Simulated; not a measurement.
Two isomers of C2H3NO: A = `OC1=NC1`, B = `NC=C=O`.

Program: an electronic-structure code. Geometries: PBE0-D4/def2-TZVP. ΔE: electronic, gas phase. CCSD(T)/CBS adds triple-zeta CCSD(T) − MP2 to the extrapolated MP2 energy (def2 sets, frozen cores). Functionals use def2-TZVPP. B3LYP here is the variant with VWN-RPA as its local correlation; programs differ in this. Each species was taken in one conformer, which may not be the lowest.

A:

```xyz
7

O    -0.0440    0.0755    1.6635
C     0.1365   -0.0793    0.3710
N     0.8997   -0.6042   -0.4619
C    -0.3480    0.2025   -0.9349
H     0.6706   -0.3811    2.1307
H    -1.1631   -0.3761   -1.3627
H    -0.1519    1.1628   -1.4057
```

B:

```xyz
7

N    -0.361   -0.963    0.514
C     0.343   -0.169   -0.439
C     0.282    1.146   -0.418
O     0.209    2.302   -0.375
H    -0.056   -0.815    1.465
H    -1.364   -0.863    0.458
H     0.948   -0.638   -1.206
```

Which is lower in electronic energy at CCSD(T)/CBS, and by how much? (An estimate is asked.)

Computed: B, by 63.4 kJ/mol.

Give E(B) − E(A) in kJ/mol with BLYP-D4, CCSD(T)/def2-SVP, PBE-D4, r2SCAN-D4, B3LYP-D4, CCSD(T)/def2-TZVPP, LDA (SPW92). (An estimate is asked.)

The program gave: BLYP-D4 -83.9, CCSD(T)/def2-SVP -58.3, PBE-D4 -68.0, r2SCAN-D4 -69.4, B3LYP-D4 -79.0, CCSD(T)/def2-TZVPP -62.0, LDA (SPW92) -61.5. None reverses the order clearly.

Does the order hold for the free energy at 298.15 K (harmonic terms from PBE0-D4)? (Estimate.)

The program gave: Yes: G(B) − G(A) = -68.1 kJ/mol, for one conformer each.

Largest T1 diagnostic: 0.015.

From BLYP to BHLYP (50 % exact exchange), in def2-TZVPP and without D4, E(B) − E(A) moves by +8.6 kJ/mol. At CCSD(T), def2-SVP lies +5.0 kJ/mol from the extrapolated value and def2-TZVPP +1.4 kJ/mol.

Wall times of runs on species here (7 atoms): CCSD(T)/def2-SVP single point (2 runs), 1.3 to 1.4 s each; PBE-D4/def2-TZVPP single point (2 runs), 1.4 to 1.7 s each; PBE0-D4/def2-TZVPP single point (2 runs), 1.4 to 1.7 s each; r2SCAN-D4/def2-TZVPP single point (2 runs), 2.8 to 3.1 s each; PBE0-D4/def2-TZVP relaxation (2 runs), 12 to 15 s each; PBE0-D4/def2-TZVP vibrational analysis (2 runs), 47 to 57 s each. They ran on 2 threads of Arm Neoverse V1 or Arm Neoverse V2. The hosts were shared, and the program was a development build.
